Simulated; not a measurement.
Born–Oppenheimer molecular dynamics of ClH + H4N (7 atoms, charge 1, multiplicity 1). It starts from a relaxed structure.

Computed with UKS B3LYP/def2-SVP.

| Quantity | Value |
| --- | --- |
| ensemble | NVE (velocity Verlet) |
| time step | 0.5 fs |
| steps asked | 150 |
| starting velocities drawn for | 500 K |
| seed | 374600 |

First frame:

```xyz
7
Properties=species:S:1:pos:R:3
N -0.111 -0.032 -0.995
H -0.470 0.880 -1.312
H -0.065 -0.048 0.057
H 0.827 -0.189 -1.391
H -0.744 -0.778 -1.318
Cl -0.238 -0.224 2.242
H 0.800 0.391 2.717
```

(1) What does the run give?

(2) What happens to the structure?

(3) How do temperature and energy run in time?

Answers

(1) All steps were run.

```
steps done                                               : 150
time covered                                             : 75 fs
mean temperature over the second half                    : 327 K
spread of the potential energy over the second half      : 4.4 meV per atom
mean potential energy of the second half above the start : 16.1 meV per atom
```

The conserved energy stayed within 0.23 meV per atom of its start (net change 0.14 meV per atom), so the integration is sound. A run of 0.075 ps of so small a system gives no equilibrium averages. Limits of this set-up: the dipole of an ion depends on the origin.

(2) The same pairs are bonded in the first frame and the last. Pairs count as bonded within 1.25 times the sum of covalent radii (0.12 Å more for H–H). The details hang on the random start.

(3) 
```json
{"time (fs)": "0.0", "T (K)": "500", "potential energy less start (eV)": "0.000", "conserved less start (meV/atom)": "0.00"}
{"time (fs)": "2.5", "T (K)": "361", "potential energy less start (eV)": "0.091", "conserved less start (meV/atom)": "0.20"}
{"time (fs)": "5.0", "T (K)": "370", "potential energy less start (eV)": "0.085", "conserved less start (meV/atom)": "0.06"}
{"time (fs)": "7.5", "T (K)": "312", "potential energy less start (eV)": "0.123", "conserved less start (meV/atom)": "0.23"}
{"time (fs)": "10.0", "T (K)": "413", "potential energy less start (eV)": "0.057", "conserved less start (meV/atom)": "0.04"}
{"time (fs)": "12.5", "T (K)": "330", "potential energy less start (eV)": "0.111", "conserved less start (meV/atom)": "0.17"}
{"time (fs)": "15.0", "T (K)": "298", "potential energy less start (eV)": "0.131", "conserved less start (meV/atom)": "0.07"}
{"time (fs)": "17.5", "T (K)": "217", "potential energy less start (eV)": "0.184", "conserved less start (meV/atom)": "0.20"}
{"time (fs)": "20.0", "T (K)": "277", "potential energy less start (eV)": "0.145", "conserved less start (meV/atom)": "0.10"}
{"time (fs)": "22.5", "T (K)": "285", "potential energy less start (eV)": "0.140", "conserved less start (meV/atom)": "0.14"}
{"time (fs)": "25.0", "T (K)": "292", "potential energy less start (eV)": "0.135", "conserved less start (meV/atom)": "0.07"}
{"time (fs)": "27.5", "T (K)": "221", "potential energy less start (eV)": "0.181", "conserved less start (meV/atom)": "0.15"}
{"time (fs)": "30.0", "T (K)": "239", "potential energy less start (eV)": "0.170", "conserved less start (meV/atom)": "0.15"}
{"time (fs)": "32.5", "T (K)": "308", "potential energy less start (eV)": "0.125", "conserved less start (meV/atom)": "0.11"}
{"time (fs)": "35.0", "T (K)": "338", "potential energy less start (eV)": "0.106", "conserved less start (meV/atom)": "0.09"}
{"time (fs)": "37.5", "T (K)": "306", "potential energy less start (eV)": "0.126", "conserved less start (meV/atom)": "0.10"}
{"time (fs)": "40.0", "T (K)": "249", "potential energy less start (eV)": "0.163", "conserved less start (meV/atom)": "0.17"}
{"time (fs)": "42.5", "T (K)": "300", "potential energy less start (eV)": "0.130", "conserved less start (meV/atom)": "0.11"}
{"time (fs)": "45.0", "T (K)": "338", "potential energy less start (eV)": "0.106", "conserved less start (meV/atom)": "0.13"}
{"time (fs)": "47.5", "T (K)": "364", "potential energy less start (eV)": "0.088", "conserved less start (meV/atom)": "0.06"}
{"time (fs)": "50.0", "T (K)": "266", "potential energy less start (eV)": "0.152", "conserved less start (meV/atom)": "0.17"}
{"time (fs)": "52.5", "T (K)": "276", "potential energy less start (eV)": "0.146", "conserved less start (meV/atom)": "0.11"}
{"time (fs)": "55.0", "T (K)": "295", "potential energy less start (eV)": "0.133", "conserved less start (meV/atom)": "0.17"}
{"time (fs)": "57.5", "T (K)": "372", "potential energy less start (eV)": "0.083", "conserved less start (meV/atom)": "0.06"}
{"time (fs)": "60.0", "T (K)": "316", "potential energy less start (eV)": "0.120", "conserved less start (meV/atom)": "0.14"}
{"time (fs)": "62.5", "T (K)": "292", "potential energy less start (eV)": "0.136", "conserved less start (meV/atom)": "0.13"}
{"time (fs)": "65.0", "T (K)": "316", "potential energy less start (eV)": "0.120", "conserved less start (meV/atom)": "0.16"}
{"time (fs)": "67.5", "T (K)": "394", "potential energy less start (eV)": "0.069", "conserved less start (meV/atom)": "0.10"}
{"time (fs)": "70.0", "T (K)": "418", "potential energy less start (eV)": "0.054", "conserved less start (meV/atom)": "0.10"}
{"time (fs)": "72.5", "T (K)": "377", "potential energy less start (eV)": "0.080", "conserved less start (meV/atom)": "0.12"}
{"time (fs)": "75.0", "T (K)": "359", "potential energy less start (eV)": "0.092", "conserved less start (meV/atom)": "0.14"}
```

Run time: 3.7 min on 1 thread of Arm Neoverse V2, on a shared host, peak memory 0.22 GiB.
